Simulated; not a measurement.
The input, for the program:

```yaml
crystal:
  periodic: [false, false, false]
  atoms:
    - {symbol: Ge, position_ang: [0.000000, -0.557605, 1.539880]}
    - {symbol: Na, position_ang: [0.000000, -0.491057, -2.985630]}
    - {symbol: H, position_ang: [0.000000, 1.048662, 1.445750]}
basis:
  gaussian: {orbitals: 6-31G}
correlation: {method: fci, electrons: outside_noble_gas}
```

```sh
$ dft run in.yaml --threads 1 --pin off --events-out ev --progress --plain --max-ram 2393MiB
```

Output:

```
718 factors; integrals over basis functions are off by at most 1.9e-7 eV
mean field evaluation 1: about -60881.4784 eV, gradient 4.1e0 eV
mean field evaluation 2: about -60881.4933 eV, gradient 4.2e0 eV
mean field evaluation 4: about -60881.6272 eV, gradient 5.5e-1 eV
mean field evaluation 8: about -60881.6294 eV, gradient 1.9e-3 eV
mean field evaluation 16: about -60853.7273 eV, gradient 3.3e1 eV
mean field evaluation 32: about -60878.5228 eV, gradient 7.9e0 eV
mean field evaluation 64: about -60880.0084 eV, gradient 7.7e-1 eV
mean field evaluation 96: about -60881.5543 eV, gradient 2.5e0 eV
mean field evaluation 128: about -60880.0281 eV, gradient 8.7e-2 eV
mean field -60881.62941821 eV, -2237.3586140686 hartree, gradient 1.6e-6 eV, S^2 0.000000; 9 other end points of the search recorded, 0 dependent functions left out; unrestricted orbitals would lower it
mean field evaluation 160: about -60881.7132 eV, gradient 9.7e0 eV
determinant -60881.62941821 eV, -2237.3586140686 hartree, with singles and doubles -60883.94465006 eV, -2237.4436972698 hartree
determinant -60880.02712081 eV, -2237.2997307254 hartree, with singles and doubles -60881.88668331 eV, -2237.3680683868 hartree
determinant -60881.62941821 eV, -2237.3586140686 hartree, with singles and doubles -60883.95512831 eV, -2237.4440823384 hartree
19 core orbitals not correlated: weight in the atoms' cores, before any rotation towards them, 0.999 or more for the frozen orbitals, at most 0.000 for the correlated occupied ones
reference -60881.62941821 eV, -2237.3586140686 hartree; 3, 3 occupied and 22, 22 virtual orbitals, 718 factors
state -60884.02405135 eV, -2237.4466152132 hartree
Total energy: -60884.02405135 eV, -2237.4466152132 hartree
```

Natural occupations: 1.9670 1.9398 1.5484 0.4412 0.0395 0.0376 0.0081 0.0055 0.0049 0.0026 0.0021 0.0012 0.0008 0.0003 0.0002 0.0002 0.0001 0.0001 0.0001 0.0001 0.0000 0.0000 0.0000 0.0000.

Ran on 1 thread of INTEL XEON PLATINUM 8581C, shared host: 16 s wall, 0.36 GiB peak host memory.

Hardware used: one thread of Intel Xeon Platinum 8581C. The machine was shared with other jobs. The program was a development build.
